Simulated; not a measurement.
Harmonic frequencies (cm⁻¹) at PBE0-D4/def2-TZVP from the program: 73, 159, 241, 430, 551, 590, 656, 829, 905, 1030, 1047, 1156, 1251, 1296, 1362, 1424, 1504, 1816, 3067, 3125, 3232.

Each molecule was computed in one conformer, which needn't be the lowest.

(1) Which molecule is it?
A. `FC1CC1(F)F`
B. `FCC=C(F)F`
C. `F[C@H]1[C@H](F)[C@H]1F`
D. `C=C(F)C(F)F`

Answers

(1) B.

Wall-clock times of runs on species here: PBE0-D4/def2-TZVP vibrational analysis (4 runs), 82 s to 1.7 min each. They ran on 4 threads of various Arm Neoverse and Intel Xeon processors. Shared hosts; development build.
